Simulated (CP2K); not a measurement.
# C4H8 (methylcyclopropane) at Pade/SZV-MOLOPT-SR-GTH (core potential)

What is the vertical singlet–triplet gap of C4H8 (methylcyclopropane) at Pade/SZV-MOLOPT-SR-GTH (core potential)? 

Program for the calculation: CP2K 2026.2.

1 further run of the same task is left out (set aside as unsound or not needed).

## Step 1: The system as given

C4H8: 12 atoms, total charge 0, spin state singlet. As SMILES, `CC1CC1`. The shape is that of a PBE0-D4/def2-TZVP optimisation.

Bond lengths: C1–C2 1.501 Å, C2–C3 1.497 Å, C2–C4 1.497 Å, C3–C4 1.501 Å, C1–H5 1.094 Å, C1–H6 1.094 Å, C1–H7 1.094 Å, C2–H8 1.086 Å, C3–H9 1.083 Å, C3–H10 1.084 Å, C4–H11 1.084 Å, C4–H12 1.083 Å. Some angles: C1–C2–C3 120.0°, C1–C2–C4 120.1°, C3–C2–C4 60.2°, C2–C3–C4 59.9°, C2–C4–C3 59.9°, C1–C2–H8 114.8°, C3–C2–H8 115.5°, C4–C2–H8 115.5°, C2–C1–H5 111.4°, C2–C1–H6 111.4°.

## Step 2: A single-point energy at Pade/SZV-MOLOPT-SR-GTH (core potential)

Input file qs.inp:

```
&GLOBAL
 PROJECT qs
 RUN_TYPE ENERGY
 PRINT_LEVEL MEDIUM
&END GLOBAL
&FORCE_EVAL
 METHOD QS
 &DFT
  BASIS_SET_FILE_NAME BASIS_MOLOPT
  POTENTIAL_FILE_NAME GTH_POTENTIALS
  &QS
   METHOD GPW
   EPS_DEFAULT 1.0E-10
  &END QS
  &MGRID
   CUTOFF 400
   REL_CUTOFF 50
   NGRIDS 4
  &END MGRID
  &POISSON
   PERIODIC NONE
   POISSON_SOLVER MULTIPOLE
  &END POISSON
  &SCF
   SCF_GUESS ATOMIC
   EPS_SCF 1.0E-06
   MAX_SCF 50
   &OT
    MINIMIZER DIIS
    PRECONDITIONER FULL_ALL
   &END OT
   &OUTER_SCF
    EPS_SCF 1.0E-06
    MAX_SCF 10
   &END OUTER_SCF
  &END SCF
  &XC
   &XC_FUNCTIONAL PADE
   &END XC_FUNCTIONAL
  &END XC
  &PRINT
   &MOMENTS
    PERIODIC F
    REFERENCE COM
    MAX_MOMENT 1
   &END MOMENTS
   &MO_CUBES
    NLUMO 1
    NHOMO -1
    WRITE_CUBE F
   &END MO_CUBES
   &HIRSHFELD OFF
   &END HIRSHFELD
  &END PRINT
 &END DFT
 &SUBSYS
  &CELL
   ABC 10.5 11.1 10
   PERIODIC NONE
  &END CELL
  &COORD
   C     -0.930100     1.036200    -0.440400
   C     -0.402900    -0.134500     0.337700
   C      1.045700    -0.195600     0.710600
   C      0.495500    -1.131900    -0.325100
   H     -1.829400     0.769600    -1.002800
   H     -1.181000     1.872900     0.217600
   H     -0.184100     1.390700    -1.157200
   H     -1.092100    -0.541300     1.071500
   H      1.317400    -0.603500     1.676300
   H      1.683100     0.612900     0.371600
   H      0.763100    -0.952500    -1.360100
   H      0.391900    -2.178100    -0.065700
  &END COORD
  &TOPOLOGY
   &CENTER_COORDINATES
   &END CENTER_COORDINATES
  &END TOPOLOGY
  &KIND C
   BASIS_SET SZV-MOLOPT-SR-GTH-q4
   POTENTIAL GTH-PADE-q4
  &END KIND
  &KIND H
   BASIS_SET SZV-MOLOPT-SR-GTH-q1
   POTENTIAL GTH-PADE-q1
  &END KIND
 &END SUBSYS
&END FORCE_EVAL
```

Started as:

```sh
$ OMP_NUM_THREADS=1 cp2k.psmp -i qs.inp -o qs.out
```

The log of the run:

```text
CP2K| version string:                                       CP2K version 2026.2
 CP2K| Input file name                                                    qs.inp

 GLOBAL| Basis set file name                                        BASIS_MOLOPT
 GLOBAL| Potential file name                                      GTH_POTENTIALS
 GLOBAL| Coordinate file name                                      __STD_INPUT__
 GLOBAL| Method name                                                        CP2K
 GLOBAL| Project name                                                         qs
 GLOBAL| Run type                                                         ENERGY
 GLOBAL| FFT library                                                       FFTW3
 GLOBAL| Diagonalization library                                       ScaLAPACK
 GLOBAL| Global print level                                               MEDIUM
 GLOBAL| Total number of message passing processes                             1
 GLOBAL| Number of threads for this process                                    1
 GLOBAL| CPU model name                                                  UNKNOWN

 CELL| Volume [angstrom^3]:                                          1165.500000
 CELL| Vector a [angstrom]:      10.500     0.000     0.000   |a| =    10.500000
 CELL| Vector b [angstrom]:       0.000    11.100     0.000   |b| =    11.100000
 CELL| Vector c [angstrom]:       0.000     0.000    10.000   |c| =    10.000000
 CELL| Angle (b,c), alpha [degree]:                                    90.000000
 CELL| Angle (a,c), beta  [degree]:                                    90.000000
 CELL| Angle (a,b), gamma [degree]:                                    90.000000
 CELL| Numerically orthorhombic:                                             YES
 CELL| Periodicity                                                          NONE

 GENERATE|  Preliminary Number of Bonds generated:                             0
 GENERATE|  Achieved consistency in connectivity generation.

 PW_GRID| Information for grid number                                          1
 PW_GRID| Cutoff [a.u.]                                                     25.8
 PW_GRID| spherical cutoff:                                                   NO
 PW_GRID|   Bounds   1              0      49                Points:          50
 PW_GRID|   Bounds   2              0      49                Points:          50
 PW_GRID|   Bounds   3              0      49                Points:          50
 PW_GRID| Volume element (a.u.^3)  0.6292E-01     Volume (a.u.^3)      7865.1840
 PW_GRID| Grid span                                                    HALFSPACE

 DFT| Spin restricted Kohn-Sham (RKS) calculation                            RKS
 DFT| Multiplicity                                                             1
 DFT| Number of spin states                                                    1
 DFT| Charge                                                                   0
 DFT| Self-interaction correction (SIC)                                       NO
 DFT| Cutoffs: density                                              1.000000E-10
 DFT|          gradient                                             1.000000E-10
 DFT|          tau                                                  1.000000E-10
 DFT|          cutoff_smoothing_range                               0.000000E+00
 DFT| XC density smoothing                                                  NONE
 DFT| XC derivatives                                                          PW

 FUNCTIONAL| PADE:

 QS| Method:                                                                 GPW
 QS| Density plane wave grid type                        NON-SPHERICAL FULLSPACE
 QS| Number of grid levels:                                                    4
 QS| Density cutoff [a.u.]:                                                200.0
 QS| Multi grid cutoff [a.u.]: 1) grid level                               200.0
 QS|                           2) grid level                                66.7
 QS|                           3) grid level                                22.2
 QS|                           4) grid level                                 7.4
 QS| Grid level progression factor:                                          3.0
 QS| Relative density cutoff [a.u.]:                                        25.0
 QS| Interaction thresholds: eps_pgf_orb:                                1.0E-05
 QS|                         eps_filter_matrix:                          0.0E+00
 QS|                         eps_core_charge:                            1.0E-12
 QS|                         eps_rho_gspace:                             1.0E-10
 QS|                         eps_rho_rspace:                             1.0E-10
 QS|                         eps_gvg_rspace:                             1.0E-05
 QS|                         eps_ppl:                                    1.0E-02
 QS|                         eps_ppnl:                                   1.0E-07

 ATOMIC KIND INFORMATION

  1. Atomic kind: C                                     Number of atoms:       4

     Orbital Basis Set                                      SZV-MOLOPT-SR-GTH-q4

       Number of orbital shell sets:                                           1
       Number of orbital shells:                                               2
       Number of primitive Cartesian functions:                                5
[... 122 lines left out ...]
  Step     Update method      Time    Convergence         Total energy    Change
[... 3 lines left out ...]
  Decoupling Energy:                                               0.0258673707
[... 3 lines left out ...]
  Decoupling Energy:                                               0.0004634972
[... 3 lines left out ...]
  Decoupling Energy:                                               0.0001413544
[... 3 lines left out ...]
  Decoupling Energy:                                               0.0000221859
[... 3 lines left out ...]
  Decoupling Energy:                                               0.0000110969
[... 3 lines left out ...]
  Decoupling Energy:                                               0.0000049869
[... 3 lines left out ...]
  Decoupling Energy:                                               0.0000048695
[... 3 lines left out ...]
  Decoupling Energy:                                               0.0000039619
[... 3 lines left out ...]
  Decoupling Energy:                                               0.0000051136
[... 3 lines left out ...]
  Decoupling Energy:                                               0.0000038758
[... 3 lines left out ...]
  Decoupling Energy:                                               0.0000038595
[... 3 lines left out ...]
  Decoupling Energy:                                               0.0000039196
[... 3 lines left out ...]
  Decoupling Energy:                                               0.0000037891
[... 3 lines left out ...]
  Decoupling Energy:                                               0.0000038743
[... 3 lines left out ...]
  Decoupling Energy:                                               0.0000038694
[... 3 lines left out ...]
  Decoupling Energy:                                               0.0000038202
[... 3 lines left out ...]
  Decoupling Energy:                                               0.0000038569
[... 3 lines left out ...]
  Decoupling Energy:                                               0.0000038436
[... 3 lines left out ...]
  Decoupling Energy:                                               0.0000038439
[... 3 lines left out ...]
  Decoupling Energy:                                               0.0000038488
[... 3 lines left out ...]
  Decoupling Energy:                                               0.0000038420
[... 3 lines left out ...]
  Decoupling Energy:                                               0.0000038468
[... 3 lines left out ...]
  Decoupling Energy:                                               0.0000038462
[... 3 lines left out ...]
  Decoupling Energy:                                               0.0000038455
[... 3 lines left out ...]
  Decoupling Energy:                                               0.0000038472
[... 2 lines left out ...]
  Leaving inner SCF loop after reaching    50 steps.

  Electronic density on regular grids:        -23.9999999997        0.0000000003
  Core density on regular grids:               23.9999999980       -0.0000000020
  Total charge density on r-space grids:       -0.0000000017
  Total charge density g-space grids:          -0.0000000017

  Overlap energy of the core charge distribution:               0.00000523439826
  Self energy of the core charge distribution:                -63.03978566037951
  Core Hamiltonian energy:                                     21.13563830033806
  Hartree energy:                                              24.36132286574422
  Exchange-correlation energy:                                 -9.79193714492581

  Total energy:                                               -27.33475640482476

  outer SCF iter =    1 RMS gradient =   0.75E-05 energy =        -27.3347564048

  ----------------------------------- OT ---------------------------------------
  Minimizer      : DIIS                : direct inversion
                                         in the iterative subspace
                                         using   7 DIIS vectors
                                         safer DIIS on
  Preconditioner : FULL_ALL            : diagonalization, state selective
  Precond_solver : DEFAULT
  stepsize       :    0.15000000                  energy_gap     :    0.08000000
  eps_taylor     :   0.10000E-15                  max_taylor     :             4
  ----------------------------------- OT ---------------------------------------

  Step     Update method      Time    Convergence         Total energy    Change
  ------------------------------------------------------------------------------
  Decoupling Energy:                                               0.0000038455
     1 OT DIIS     0.15E+00    1.2     0.00000440       -27.3347564051 -2.77E-10
  Decoupling Energy:                                               0.0000038455
     2 OT DIIS     0.15E+00    0.6     0.00000170       -27.3347564056 -5.00E-10
  Decoupling Energy:                                               0.0000038456
     3 OT DIIS     0.15E+00    0.6     0.00000069       -27.3347564057 -7.35E-11

  *** SCF run converged in     3 steps ***

  Electronic density on regular grids:        -23.9999999997        0.0000000003
  Core density on regular grids:               23.9999999980       -0.0000000020
  Total charge density on r-space grids:       -0.0000000017
  Total charge density g-space grids:          -0.0000000017

  Overlap energy of the core charge distribution:               0.00000523439826
  Self energy of the core charge distribution:                -63.03978566037951
  Core Hamiltonian energy:                                     21.13564533709361
  Hartree energy:                                              24.36131673827858
  Exchange-correlation energy:                                 -9.79193805506629

  Total energy:                                               -27.33475640567534

  outer SCF iter =    2 RMS gradient =   0.69E-06 energy =        -27.3347564057
  outer SCF loop converged in   2 iterations or   53 steps

 !-----------------------------------------------------------------------------!
                     Mulliken Population Analysis

 #  Atom  Element  Kind  Atomic population                           Net charge
       1     C        1          4.349042                             -0.349042
       2     C        1          4.116255                             -0.116255
       3     C        1          4.246007                             -0.246007
[... 8 lines of this table left out ...]
      12     H        2          0.879592                              0.120408
 # Total charge                             24.000000                 -0.000000

 !-----------------------------------------------------------------------------!

 ELECTRIC/MAGNETIC MOMENTS
  Reference Point [Bohr]             10.13906906     10.61668626      9.25582087
  Charges
    Electronic=    -24.00000000    Core=    24.00000000    Total=    -0.00000000
  Dipoles are based on the traditional operator.
  Dipole moment [Debye]
    X= -0.1155176E+00 Y=  0.1086590E+00 Z= -0.3811288E-01  Total=      0.1631064

  Eigenvalues of the occupied subspace spin            1
 ---------------------------------------------
      -0.77167286     -0.61715295     -0.51061957     -0.48532761
      -0.42814274     -0.38726943     -0.34353718     -0.32304464
      -0.29327338     -0.28561070     -0.23207985     -0.22129426
 Fermi Energy [eV] :   -6.021723

  Using OT eigensolver for additional unoccupied orbitals spin            1
  Lowest Eigenvalues of the unoccupied subspace spin            1
 -----------------------------------------------------
 OT| Eigensolver reached convergence in 25 iterations
       0.20733512

 HOMO - LUMO gap [eV] :   11.663598

 ENERGY| Total FORCE_EVAL ( QS ) energy [hartree]            -27.334756405675343

 MEMORY| Estimated peak process memory [MiB]                                 781

 -------------------------------------------------------------------------------
 ----                             MULTIGRID INFO                            ----
 -------------------------------------------------------------------------------
 count for grid        1:           1331          cutoff [a.u.]          200.00
 count for grid        2:            646          cutoff [a.u.]           66.67
 count for grid        3:            490          cutoff [a.u.]           22.22
 count for grid        4:            130          cutoff [a.u.]            7.41
 total gridlevel count  :           2597

 -------------------------------------------------------------------------------
 -                                                                             -
 -                                T I M I N G                                  -
 -                                                                             -
 -------------------------------------------------------------------------------
 SUBROUTINE                       CALLS  ASD         SELF TIME        TOTAL TIME
                                MAXIMUM       AVERAGE  MAXIMUM  AVERAGE  MAXIMUM
 CP2K                                 1  1.0    0.087    0.087   31.633   31.633
 qs_energies                          1  2.0    0.000    0.000   31.103   31.103
 scf_env_do_scf                       1  3.0    0.000    0.000   30.534   30.534
 scf_env_do_scf_inner_loop           53  4.0    0.004    0.004   29.768   29.768
 fft_wrap_pw1pw2                    536  9.3    0.009    0.009   20.472   20.472
 fft_wrap_pw1pw2_200                215 10.0    2.020    2.020   19.026   19.026
 qs_ks_update_qs_env                 55  5.0    0.000    0.000   17.843   17.843
 rebuild_ks_matrix                   53  6.0    0.000    0.000   17.839   17.839
 qs_ks_build_kohn_sham_matrix        53  7.0    0.006    0.006   17.839   17.839
 qs_rho_update_rho_low               54  5.0    0.000    0.000   12.544   12.544
 calculate_rho_elec                  54  6.0    0.366    0.366   12.544   12.544
 fft3d_s                            537 11.3   11.012   11.012   11.019   11.019
 density_rs2pw                       54  7.0    0.003    0.003   10.684   10.684
 sum_up_and_integrate                53  8.0    0.001    0.001    9.003    9.003
 integrate_v_rspace                  53  9.0    0.002    0.002    8.897    8.897
 -------------------------------------------------------------------------------

 -------------------------------------------------------------------------------
```

Wall time 32 s (1 thread of Arm Neoverse V1, shared host); peak memory 0.79 GiB.

(Part 1 of 2 ends here.)
